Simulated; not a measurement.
A nudged elastic band was laid between two geometries of CH2F + CH4 (9 atoms, charge 0, multiplicity 2).

Theory: UKS B3LYP-D4/def2-SVP.

* movable images: 7
* climbing image: yes
* spring: 5.0 eV/Å²
* optimiser: quadratic models (default)
* start path: through a guess of the saddle point
* force threshold: 0.05 eV/Å
* iteration limit: 60
* end points: relaxed

First end point:

```xyz
9
Properties=species:S:1:pos:R:3
H -0.040 0.551 -0.776
C 0.963 0.979 -0.907
C -1.257 -1.318 1.239
F -1.848 -0.748 0.187
H 1.253 1.526 0.001
H 1.687 0.173 -1.094
H 0.960 1.670 -1.762
H -1.108 -0.664 2.103
H -0.610 -2.169 1.008
```

Last end point:

```xyz
9
Properties=species:S:1:pos:R:3
H 0.106 -0.720 1.004
C 1.226 1.220 -1.119
C -0.957 -1.005 0.944
F -1.541 -0.376 -0.136
H 1.502 2.161 -0.642
H 1.954 0.703 -1.746
H 0.220 0.816 -0.997
H -1.472 -0.701 1.870
H -1.038 -2.098 0.823
```

(1) What changes between the two ends?

(2) What energy profile does the band end with?

(3) What is the geometry of the highest image?

## Answers

(1) Bonds broken: H1–C2. Bonds formed: H1–C3. CH2F + CH4 becomes CH3 + CH3F.

(2) The forces met the threshold. The highest image is number 5 of 0 to 8, 0.75 eV above the first end and 0.53 eV above the last; the last end lies 0.22 eV above the first. A vibrational analysis at the climbing image gives one clearly imaginary mode, 1575i cm⁻¹, and a faint second one (20i cm⁻¹) that may be numerical noise or a soft torsion: probably a first-order saddle point.

```json
{"image": "0", "path coordinate (Å)": "0.00", "energy (eV)": "0.00", "H1–C2 (Å)": "1.10", "H1–C3 (Å)": "3.01"}
{"image": "1", "path coordinate (Å)": "0.48", "energy (eV)": "0.01", "H1–C2 (Å)": "1.10", "H1–C3 (Å)": "2.85"}
{"image": "2", "path coordinate (Å)": "0.97", "energy (eV)": "0.04", "H1–C2 (Å)": "1.10", "H1–C3 (Å)": "2.64"}
{"image": "3", "path coordinate (Å)": "1.45", "energy (eV)": "0.07", "H1–C2 (Å)": "1.10", "H1–C3 (Å)": "2.42"}
{"image": "4", "path coordinate (Å)": "1.94", "energy (eV)": "0.22", "H1–C2 (Å)": "1.11", "H1–C3 (Å)": "1.94"}
{"image": "5", "path coordinate (Å)": "2.42", "energy (eV)": "0.75", "H1–C2 (Å)": "1.39", "H1–C3 (Å)": "1.32"}
{"image": "6", "path coordinate (Å)": "3.24", "energy (eV)": "0.32", "H1–C2 (Å)": "2.23", "H1–C3 (Å)": "1.10"}
{"image": "7", "path coordinate (Å)": "4.06", "energy (eV)": "0.24", "H1–C2 (Å)": "2.59", "H1–C3 (Å)": "1.10"}
{"image": "8", "path coordinate (Å)": "4.88", "energy (eV)": "0.22", "H1–C2 (Å)": "3.09", "H1–C3 (Å)": "1.10"}
```

(3) 
```xyz
9
Properties=species:S:1:pos:R:3
H 0.073 -0.033 0.073
C 0.902 0.792 -0.682
C -0.822 -0.781 0.699
F -2.000 -0.642 0.039
H 1.251 1.565 0.013
H 1.698 0.138 -1.056
H 0.230 1.167 -1.463
H -0.885 -0.390 1.728
H -0.448 -1.816 0.648
```

Run time: 2.7 min on 2 threads of AMD EPYC 9R45 (Zen 5) (shared host), peak memory 0.18 GiB.
